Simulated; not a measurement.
One elementary step

Start structure (CH₂OS₂, closed shell), relaxed at PBE0-D4/def2-TZVP:

```xyz
6
angstrom
H 2.0078 0.9874 0.4922
S 1.3614 0.7908 -0.6684
C -0.0098 -0.0198 0.1225
S -1.2220 -0.5061 -1.0844
O -0.1032 -0.2104 1.2969
H -2.0342 -1.0418 -0.1588
```

The step: CH₂OS₂ ([O][C]([SH])[SH]) → CH₂OS₂ ([OH][C]([S])[SH]); bonds formed: H1–O5; bonds broken: H1–S2. Basis: def2-TZVPP and def2-QZVPP; cores frozen in the correlated methods. Extrapolation: Hartree–Fock as exp(−7.88 √X), correlation as X^−2.97. Energies below are by CCSD(T) at an estimated basis limit (MP2 extrapolated from triple and quadruple zeta, plus CCSD(T) − MP2 in triple zeta).

(1) What are the electronic barrier and the energy of the step, from the start structure to the end structure? (Judge from chemistry; the value comes from the calculation.)

The T1 diagnostic stays at or below 0.020.

Answers

(1) The calculation gives: Barrier 135.1 kJ/mol; step energy 15.1 kJ/mol (uphill); reverse barrier, their difference, 120.0 kJ/mol. Barrier and step energy count from the start structure, the reverse barrier from the end structure.

The saddle point: One imaginary mode of 1706i cm⁻¹.
```
 pair  start (Å)  saddle (Å)  end (Å)
H1–O5       2.56        1.33     0.97
H1–S2       1.34        1.64     2.56
```

Zero-point energy (harmonic, PBE0-D4): ZPE is 73.6 kJ/mol at the start and 67.8 kJ/mol at the saddle, so the barrier goes from 135.1 to 129.2 kJ/mol.

First-order rate constant out of the start structure at 898 K by transition-state theory, with harmonic vibrational free energies alone and no tunnelling: ΔA‡ = 141.0 kJ/mol, so k = (kB T/h) exp(−ΔA‡/kB T) ≈ 10^5 s⁻¹ (an order of magnitude at best: rotation, the number of equivalent paths and anharmonicity are left out).

Labels in which every atom is bracketed show which atoms are joined, not bond orders.

For scale, one of the runs: CCSD(T)/def2-TZVPP, 174 basis functions, launched by `dft run in.yaml --threads 2 --pin off --events-out ev --progress --plain --max-ram 4352MiB`. The run took 39 s on 2 CPU threads of an Arm Neoverse V1 (shared host), with 1.5 GiB of host memory at its peak.
